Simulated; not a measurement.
Input for the program: R-wB97X-V/def2-TZVPPD on Cl2H2 (a complex), monomers drawn apart or pushed together. Files ending in .json are basis or fitting sets from the Basis Set Exchange.

Input:
```yaml
crystal:
  periodic: [false, false, false]
  atoms:
    - {symbol: Cl, position_ang: [0.16152269, 0.47010764, 0.07032463]}
    - {symbol: H, position_ang: [-0.60971618, -0.44580183, -0.39279105]}
    - {symbol: Cl, position_ang: [-0.63691229, -0.89003581, 3.19361567]}
    - {symbol: H, position_ang: [-0.21737001, -0.24462192, 2.16069619]}
basis:
  gaussian:
    orbitals: def2-TZVPPD.json
hamiltonian:
  xc: {name: wB97X-V}
scf: {lower_state_search: off}
```

The head of its log:

```
WARN dft: RAYON_NUM_THREADS=1 ignored (pool sized by the plan → 1); use --threads N
Functional definition: wB97X-V
these checks for a lower state are left out or cut short: stability, starts, cluster_reference, orbital_swaps, neighbouring_geometries, increment
integrals: 0.07 GiB planned
772 factors; their error is unknown
integrals: 0.10 GiB planned
165 factors; integrals over basis functions are off by at most 7.0e-5 eV
mean field: 0.55 GiB planned
mean field evaluation 1: about -25074.7178 eV, gradient 1.4e1 eV
mean field evaluation 2: about -25075.1760 eV, gradient 8.7e0 eV
```

Problem. Predict the final total energy.

Solution. -921.5021 hartree.
